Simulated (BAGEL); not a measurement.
# BNH3 (SMILES B[NH]) at ROHF/6-31G(d) (density fitting with qzvpp-jkfit, spherical functions)

What is the vertical doublet–quartet gap of BNH3 at ROHF/6-31G* (density fitting with qzvpp-jkfit, spherical functions)? 

The calculation is run with BAGEL 1.2.2.

17 further runs of the same task are left out: 17 set aside as unsound or not needed.

## 1. The molecule

BNH3: 5 atoms, total charge 0, spin state doublet. SMILES: `B[NH]`. The shape is that of a PBE0-D4/def2-TZVP optimisation.

Bond lengths: B1–N2 1.329 Å, B1–H3 1.210 Å, B1–H4 1.204 Å, N2–H5 0.999 Å. Angles: B1–N2–H5 163.9°, N2–B1–H3 118.8°, N2–B1–H4 121.2°, H3–B1–H4 119.9°.

## 2. The energy at ROHF/6-31G(d) (density fitting with qzvpp-jkfit, spherical functions)

The input, input.json:

```json
{ "bagel": [

{
  "title": "molecule",
  "basis": "6-31gs.json",
  "df_basis": "qzvpp-jkfit",
  "angstrom": true,
  "geometry": [
    { "atom": "B", "xyz": [   -0.310800,   -0.370100,   -0.091600 ] },
    { "atom": "N", "xyz": [    0.531200,    0.655200,   -0.019800 ] },
    { "atom": "H", "xyz": [   -0.414800,   -1.107400,    0.862500 ] },
    { "atom": "H", "xyz": [   -0.964100,   -0.573100,   -1.081900 ] },
    { "atom": "H", "xyz": [    1.208400,    1.321700,    0.289300 ] }
  ]
},
{ "title": "rohf", "nopen": 1 },
{ "title": "print", "file": "orbitals.molden", "orbitals": true }

]}
```

The basis set 6-31G* is read from a file made from the Basis Set Exchange's data (not shown).

Run with:

```console
$ BAGEL_NUM_THREADS=1 BAGEL input.json > input.out
```

What it wrote:

```text
* using 1 threads per process

  ===============================================================
  ===============================================================

  *** Geometry ***

  { "atom" : "B", "xyz" : [     -0.587327,     -0.699388,     -0.173099 ] },
  { "atom" : "N", "xyz" : [      1.003823,      1.238149,     -0.037417 ] },
  { "atom" : "H", "xyz" : [     -0.783858,     -2.092683,      1.629889 ] },
  { "atom" : "H", "xyz" : [     -1.821885,     -1.083002,     -2.044495 ] },
  { "atom" : "H", "xyz" : [      2.283545,      2.497651,      0.546698 ] },

  Number of auxiliary basis functions:      206

  Since a DF basis is specified, we compute 2- and 3-index integrals:
    o Being stored without compression. Storage requirement is 0.002 GB

  Number of basis functions:       34
  Number of electrons      :       15

    * METHOD: MOLECULE                             0.03

  *** Open-shell HF ***

  === Nuclear Repulsion ===
    27.1481358065

      * DIIS with orbital gradients will be used.

  === ROHF iteration (6-31gs.json) ===
      0        -80.61672630          0.08812213           0.00
      1        -80.71794769          0.06642882           0.00
      2        -80.77761586          0.04395861           0.00
      3        -80.82423283          0.00737511           0.00
      4        -80.83067806          0.00273134           0.00
      5        -80.83191979          0.00054653           0.00
      6        -80.83222832          0.00016425           0.00
      7        -80.83221987          0.00006952           0.00
      8        -80.83222184          0.00002304           0.00
      9        -80.83222450          0.00000867           0.00
     10        -80.83222544          0.00000237           0.00
     11        -80.83222550          0.00000072           0.00
     12        -80.83222541          0.00000026           0.00
     13        -80.83222538          0.00000011           0.00
     14        -80.83222538          0.00000005           0.00
     15        -80.83222538          0.00000003           0.00
     16        -80.83222538          0.00000002           0.00
     17        -80.83222538          0.00000001           0.00
     18        -80.83222538          0.00000001           0.00
     19        -80.83222538          0.00000000           0.00
    * SCF iteration converged.

    * S^2 (ROHF) is 0.7500

    * Permanent dipole moment:
           (   -0.478195,    -0.504829,    -0.164667) a.u.

    * METHOD: ROHF                                 0.12

    * METHOD: PRINT                                0.00

  ===============================================================
```

Run time: 0.28 s. Hardware: 1 thread of Arm Neoverse V1, shared host.

## 3. The quartet at the same level

The input, calc.json:

```json
{ "bagel": [

{
  "title": "molecule",
  "basis": "6-31gs.json",
  "df_basis": "qzvpp-jkfit",
  "angstrom": true,
  "geometry": [
    { "atom": "B", "xyz": [      -0.310800,      -0.370100,      -0.091600 ] },
    { "atom": "N", "xyz": [       0.531200,       0.655200,      -0.019800 ] },
    { "atom": "H", "xyz": [      -0.414800,      -1.107400,       0.862500 ] },
    { "atom": "H", "xyz": [      -0.964100,      -0.573100,      -1.081900 ] },
    { "atom": "H", "xyz": [       1.208400,       1.321700,       0.289300 ] }
  ]
},

{ "title": "rohf", "nopen": 3 },

{ "title": "print", "file": "orbitals.molden", "orbitals": true }

]}
```

The basis set 6-31G* is read from a file made from the Basis Set Exchange's data (not shown).

Run with:

```console
$ BAGEL_NUM_THREADS=1 BAGEL calc.json > calc.out
```

What it wrote:

```text
* using 1 threads per process

  ===============================================================
  ===============================================================

  *** Geometry ***

  { "atom" : "B", "xyz" : [     -0.587327,     -0.699388,     -0.173099 ] },
  { "atom" : "N", "xyz" : [      1.003823,      1.238149,     -0.037417 ] },
  { "atom" : "H", "xyz" : [     -0.783858,     -2.092683,      1.629889 ] },
  { "atom" : "H", "xyz" : [     -1.821885,     -1.083002,     -2.044495 ] },
  { "atom" : "H", "xyz" : [      2.283545,      2.497651,      0.546698 ] },

  Number of auxiliary basis functions:      206

  Since a DF basis is specified, we compute 2- and 3-index integrals:
    o Being stored without compression. Storage requirement is 0.002 GB

  Number of basis functions:       34
  Number of electrons      :       15

    * METHOD: MOLECULE                             0.03

  *** Open-shell HF ***

  === Nuclear Repulsion ===
    27.1481358065

      * DIIS with orbital gradients will be used.

  === ROHF iteration (6-31gs.json) ===
      0        -80.55360315          0.04746810           0.00
      1        -80.60478745          0.01634135           0.00
      2        -80.61375572          0.00779483           0.00
      3        -80.61729037          0.00448610           0.00
      4        -80.62037374          0.00333128           0.00
      5        -80.62298879          0.00120381           0.00
      6        -80.62410037          0.00050427           0.00
      7        -80.62474090          0.00021682           0.00
      8        -80.62453616          0.00009192           0.00
      9        -80.62459869          0.00003282           0.00
     10        -80.62461163          0.00001567           0.00
     11        -80.62461014          0.00000423           0.00
     12        -80.62461057          0.00000076           0.00
     13        -80.62460979          0.00000020           0.00
     14        -80.62460983          0.00000010           0.00
     15        -80.62460981          0.00000004           0.00
     16        -80.62460981          0.00000001           0.00
    * SCF iteration converged.

    * S^2 (ROHF) is 3.7500

    * Permanent dipole moment:
           (   -1.336180,    -1.532040,    -0.264872) a.u.

    * METHOD: ROHF                                 0.10

    * METHOD: PRINT                                0.00

  ===============================================================
```

Wall time 0.26 s (1 thread of Arm Neoverse V1, shared host).

## 4. Outcome

At ROHF/6-31G* (density fitting with qzvpp-jkfit, spherical functions):

| quantity | value |
| --- | --- |
| doublet: total energy | -80.83223 Eh |
| doublet: dipole moment | 1.82 D |
| doublet: ⟨S²⟩ | 0.750 |
| quartet: total energy | -80.62461 Eh |
| quartet: dipole moment | 5.21 D |
| quartet: ⟨S²⟩ | 3.750 |
| vertical energy of the quartet above the doublet | 5.650 eV |

**Reading.** At this shape the quartet lies 5.65 eV (130 kcal/mol) above the doublet.
